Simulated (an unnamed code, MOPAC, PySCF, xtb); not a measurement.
Pair of molecules: H2O (SMILES O) (first 3 atoms) with H2O (SMILES O); geometry from B3LYP-D3(BJ)/def2-TZVP.
(charge 0, multiplicity 1):
| atom | x (Å) | y (Å) | z (Å) |
|---|---|---|---|
| O | -0.0923 | 0.2460 | 0.6045 |
| H | 0.7779 | 0.2731 | 0.1918 |
| H | -0.5507 | -0.4981 | 0.1986 |
| O | 0.2695 | -0.3682 | 3.4119 |
| H | 0.1093 | -0.0922 | 2.4952 |
| H | -0.1261 | 0.3173 | 3.9581 |

Interaction energies are E(AB) − E(A) − E(B) at the monomers' geometry in the complex; basis-set methods are counterpoise corrected.

The state that AM1 reach isn't checked.

Codes used: the unnamed code with Gaussian orbitals; MOPAC for AM1 (differences of heats of formation); PySCF for the dispersion terms; xtb for the GFN methods.

One of these levels gives -2.78 kcal/mol for the interaction energy. Which?
A. GFN-FF
B. HF/aug-cc-pVTZ
C. B3LYP-D4/def2-TZVPPD
D. AM1

D, AM1. The others give -5.81 (GFN-FF), -3.58 (HF/aug-cc-pVTZ), -5.16 (B3LYP-D4/def2-TZVPPD)
